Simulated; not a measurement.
**Ligand exchange: MgH(OH) + C4H10S → MgH(SH) + C4H10O**

Species: MgH(OH), singlet; C4H10S (1-butanethiol) `CCCCS`, singlet; MgH(SH), singlet; C4H10O (1-butanol) `CCCCO`, singlet. The partners trade OH for SH: Mg–OH and C–SH bonds give way to Mg–SH and C–OH.

Shapes, held fixed at every level: PBE0-D4/def2-TZVP. Flexible molecules stand in one conformer, not always the lowest. Programs: an electronic-structure code. The zero-point and thermal change to 298 K, harmonic and unscaled (PBE0-D4/def2-TZVP), is +2.5 kJ/mol.

```json
{"level": "HF/def2-SVP", "kind": "Hartree–Fock", "ΔH(298 K) (kJ/mol)": "+3.5", "less CCSD(T)/def2-TZVPP": "-21.2"}
{"level": "HF/def2-TZVPP", "kind": "Hartree–Fock", "ΔH(298 K) (kJ/mol)": "+9.9", "less CCSD(T)/def2-TZVPP": "-14.8"}
{"level": "SPW92/def2-TZVPP", "kind": "LDA", "ΔH(298 K) (kJ/mol)": "+19.7", "less CCSD(T)/def2-TZVPP": "-5.0"}
{"level": "PBE-D4/def2-TZVPP", "kind": "GGA", "ΔH(298 K) (kJ/mol)": "+21.2", "less CCSD(T)/def2-TZVPP": "-3.5"}
{"level": "r2SCAN0-D4/def2-TZVPP", "kind": "global hybrid", "ΔH(298 K) (kJ/mol)": "+21.4", "less CCSD(T)/def2-TZVPP": "-3.3"}
{"level": "wB97X-V/def2-TZVPP", "kind": "range-separated hybrid", "ΔH(298 K) (kJ/mol)": "+23.7", "less CCSD(T)/def2-TZVPP": "-1.0"}
{"level": "CCSD/def2-SVP", "kind": "coupled cluster or CI", "ΔH(298 K) (kJ/mol)": "+19.7", "less CCSD(T)/def2-TZVPP": "-5.0"}
{"level": "CCSD(T)/def2-TZVPP", "kind": "coupled cluster or CI", "ΔH(298 K) (kJ/mol)": "+24.7", "less CCSD(T)/def2-TZVPP": "0.0"}
```

The highest level, CCSD(T)/def2-TZVPP, gives ΔH(298 K) = +24.7 kJ/mol; the levels span +3.5 to +24.7. The column of differences is taken from that level and isn't an error. No measured value is set beside it here. Correlated rows may include outer-core shells of Mg, which these sets cover unevenly.

Timing: 28 timed runs behind this (inputs of 4 to 15 atoms) took 0.25 s to 18 min of wall time each (median 2.8 s), on 2 to 4 threads of Arm Neoverse V1 (where recorded). Of these: PBE-D4/def2-TZVPP single point (4 runs), 0.45 to 3.8 s each; CCSD(T)/def2-SVP single point (4 runs), 0.25 to 12 s each; wB97X-V/def2-TZVPP single point (4 runs), 1.4 to 12 s each; CCSD(T)/def2-TZVPP single point (4 runs), 0.95 s to 18 min each. The times give a sense of scale, and aren't a controlled comparison. Some hosts were shared with other jobs. The program was a development build.
